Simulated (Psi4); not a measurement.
**NH2 (SMILES [NH2]) at UOMP2/6-311+G(d) (fitted SCF)**

Aim: the vertical doublet–quartet gap of NH2 at UOMP2/6-311+G* (fitted SCF), from 2 runs. 

The calculation is run with Psi4 1.11.

6 further runs of the same task are left out: 3 that didn't finish, 3 set aside as unsound or not needed.

### 1 Starting point

NH2 has 3 atoms, charge 0, and is taken as a doublet. As SMILES, `[NH2]`. The shape is that of a GFN2-xTB optimisation.

Bond lengths: N1–H2 1.014 Å, N1–H3 1.014 Å. Angles: H2–N1–H3 110.0°.

### 2 A single-point energy at UOMP2/6-311+G(d) (fitted SCF)

File input.json:

```json
{
 "schema_name": "qcschema_input",
 "schema_version": 1,
 "molecule": {
  "schema_name": "qcschema_molecule",
  "schema_version": 2,
  "symbols": ["N", "H", "H"],
  "geometry": [0.58048607, -0.344327, 0.28618012, 0.29400359, 1.55006675, 0.33030523, -0.87448966, -1.20572086, -0.61646646],
  "molecular_charge": 0,
  "molecular_multiplicity": 2,
  "fix_com": true,
  "fix_orientation": true
 },
 "driver": "energy",
 "model": {
  "method": "omp2",
  "basis": "6-311+G*"
 },
 "keywords": {
  "reference": "uhf",
  "scf_type": "df",
  "mp2_type": "conv"
 }
}
```

The run is started by

```console
psi4 --qcschema input.json -n 1 --memory 1600MB
```

stdout:

```text
[...]
  Running in c1 symmetry.
[...]
  Nuclear repulsion =    7.623248643408306
[...]
  Multiplicity = 2
[...]
  Nalpha       = 5
  Nbeta        = 4
[...]
    Number of basis functions: 28
[...]
   @DF-UHF iter   1:   -55.53432558117529   -6.91964e-01   9.63320e-03 ADIIS/DIIS
[...]
   @DF-UHF iter  12:   -55.57350915022158   -1.17240e-12   8.45143e-09 DIIS
[...]
   @S^2 Observed:                7.588005220E-01
[...]
    Orbital Energies [Eh]
    ---------------------
    Alpha Occupied:
       1A    -15.591516     2A     -1.169207     3A     -0.668490
       4A     -0.513998     5A     -0.496730
    Alpha Virtual:
       6A      0.106417     7A      0.161266     8A      0.177107
       9A      0.192068    10A      0.268206    11A      0.276020
      12A      0.662451    13A      0.704964    14A      0.939133
      15A      0.949967    16A      0.970909    17A      1.175404
      18A      2.175935    19A      2.210483    20A      2.217103
      21A      2.283351    22A      2.314036    23A      2.926750
      24A      3.216570    25A      4.188066    26A      4.337944
[...]
  @DF-UHF Final Energy:   -55.57350915022158
   => Energetics <=
    Nuclear Repulsion Energy =              7.6232486434083064
    One-Electron Energy =                 -90.2529525689896559
    Two-Electron Energy =                  27.0561947753597778
    Total Energy =                        -55.5735091502215752
  UHF NO Occupations:
  HONO-2 :    3  A 1.9990209
  HONO-1 :    4  A 1.9972872
[...]
 Multipole Moments:
 ------------------------------------------------------------------------------------
     Multipole            Electronic (a.u.)      Nuclear  (a.u.)        Total (a.u.)
 ------------------------------------------------------------------------------------
 L = 1.  Multiply by 2.5417464519 to convert [e a0] to [Debye]
 Dipole X            :         -4.1605819            3.4829164           -0.6776655
 Dipole Y            :          2.4680182           -2.0659431            0.4020751
 Dipole Z            :         -2.0511715            1.7170996           -0.3340719
 Magnitude           :                                                    0.8558615
[...]
	SCS-MP2 Total Energy (a.u.)        :   -55.73711448376464
	SOS-MP2 Total Energy (a.u.)        :   -55.73832672454713
[...]
	MP2 Total Energy (a.u.)            :   -55.73605475871307
[...]
	SCS-OMP2 Total Energy (a.u.)       :   -55.73840107027686
	SOS-OMP2 Total Energy (a.u.)       :   -55.72669167098397
[...]
	OMP2 Total Energy (a.u.)           :   -55.73605475869818
[...]
```

The result, in JSON:

```text
{
 "driver": "energy",
 "model": {
  "method": "omp2",
  "basis": "6-311+G*"
 },
 "success": true,
 "return_result": -55.73605475869818,
 "properties": {
  "calcinfo_nbasis": 28,
  "calcinfo_nmo": 28,
  "calcinfo_nalpha": 5,
  "calcinfo_nbeta": 4,
  "calcinfo_natom": 3,
  "nuclear_repulsion_energy": 7.623248643408306,
  "return_energy": -55.73605475869818,
  "scf_one_electron_energy": -90.25295256898966,
  "scf_two_electron_energy": 27.056194775359778,
  "scf_dipole_moment": [-0.6776654653535008, 0.4020750717104731, -0.33407188727229475],
  "scf_total_energy": -55.573509150221575,
  "scf_iterations": 12,
  "mp2_same_spin_correlation_energy": -0.03439767386742377,
  "mp2_opposite_spin_correlation_energy": -0.12678132071636947,
  "mp2_singles_energy": 0.0,
  "mp2_doubles_energy": -0.16117899458379323,
  "mp2_correlation_energy": -0.16118085197806664,
  "mp2_total_energy": -55.73469000219964
 }
}
```

Run time: 1.7 s. Hardware: 1 thread of Intel Xeon 6975P-C (Granite Rapids), shared host; peak memory 0.19 GiB.

### 3 The quartet, same level

File h2n.dat:

```
memory 1600 mb

molecule geom {
  0 4
  N
  H 1 R2
  H 1 R3 2 A3

  R2 = 1.014137
  R3 = 1.014272
  A3 = 109.97515
  units angstrom
  no_reorient
  no_com
}

set {
  basis 6-311+G*
  reference uhf
  scf_type df
  mp2_type conv
}

energy("omp2")
```

The run is started by

```console
psi4 -i h2n.dat -o h2n.out -n 1
```

h2n.out:

```text
[...]
  Running in cs symmetry.
[...]
  Nuclear repulsion =    7.623248653661453
[...]
  Multiplicity = 4
[...]
  Nalpha       = 6
  Nbeta        = 3
[...]
    Number of basis functions: 28
[...]
   @DF-UHF iter   1:   -55.30916694263115   -4.66806e-01   9.30621e-03 ADIIS/DIIS
[...]
   @DF-UHF iter  13:   -55.33994372700020   -8.52651e-13   6.06055e-09 DIIS
[...]
   @S^2 Observed:                3.759733922E+00
[...]
    Orbital Energies [Eh]
    ---------------------
    Alpha Occupied:
       1Ap   -15.802142     2Ap    -1.379963     3Ap    -0.828786
       4Ap    -0.787783     1App   -0.712481     5Ap    -0.142944
    Alpha Virtual:
       6Ap     0.101088     7Ap     0.113581     2App    0.116564
       8Ap     0.195060     9Ap     0.214419    10Ap     0.569813
      11Ap     0.644585    12Ap     0.801028     3App    0.814032
      13Ap     0.814055    14Ap     1.007204    15Ap     1.974893
       4App    1.984630     5App    1.999441    16Ap     2.130120
      17Ap     2.176459    18Ap     2.794106    19Ap     3.050007
       6App    4.003735    20Ap     4.101783    21Ap     4.304265
[...]
  @DF-UHF Final Energy:   -55.33994372700020
   => Energetics <=
    Nuclear Repulsion Energy =              7.6232486536614532
    One-Electron Energy =                 -88.6816918412013706
    Two-Electron Energy =                  25.7184994605397215
    Total Energy =                        -55.3399437270002039
  UHF NO Occupations:
  HONO-2 :    1App 1.0000000
  HONO-1 :    4 Ap 1.0000000
[...]
 Multipole Moments:
 ------------------------------------------------------------------------------------
     Multipole            Electronic (a.u.)      Nuclear  (a.u.)        Total (a.u.)
 ------------------------------------------------------------------------------------
 L = 1.  Multiply by 2.5417464519 to convert [e a0] to [Debye]
 Dipole X            :          1.3832949           -0.7813726            0.6019223
 Dipole Y            :          0.9682465           -0.5472649            0.4209816
 Dipole Z            :          0.0000000            0.0000000            0.0000000
 Magnitude           :                                                    0.7345311
[...]
	SCS-MP2 Total Energy (a.u.)        :   -55.46858930765413
	SOS-MP2 Total Energy (a.u.)        :   -55.46743825366010
[...]
	MP2 Total Energy (a.u.)            :   -55.47214476136033
[...]
	SCS-OMP2 Total Energy (a.u.)       :   -55.46973272624967
	SOS-OMP2 Total Energy (a.u.)       :   -55.45854008544242
[...]
	OMP2 Total Energy (a.u.)           :   -55.47214476137254
[...]
```

Wall time 1.6 s (1 thread of Intel Xeon 6975P-C (Granite Rapids), shared host); peak memory 0.19 GiB.

### 4 Outcome

Level: UOMP2/6-311+G* (fitted SCF).

| quantity | value |
| --- | --- |
| doublet: total energy | -55.73605 Eh |
| doublet: HOMO energy (Hartree–Fock orbitals) (highest over α and β) | -12.22 eV |
| doublet: LUMO energy (Hartree–Fock orbitals) (lowest over α and β) | 2.14 eV |
| doublet: correlation energy | -162.5 mEh |
| doublet: ⟨S²⟩ of the reference determinant | 0.759 |
| quartet: total energy | -55.47214 Eh |
| quartet: HOMO energy (Hartree–Fock orbitals) (highest over α and β) | -3.89 eV |
| quartet: LUMO energy (Hartree–Fock orbitals) (lowest over α and β) | -1.62 eV |
| quartet: correlation energy | -132.2 mEh |
| quartet: ⟨S²⟩ of the reference determinant | 3.760 |
| vertical energy of the quartet above the doublet | 7.181 eV |

What this shows: At this shape the quartet lies 7.18 eV (693 kJ/mol) above the doublet.
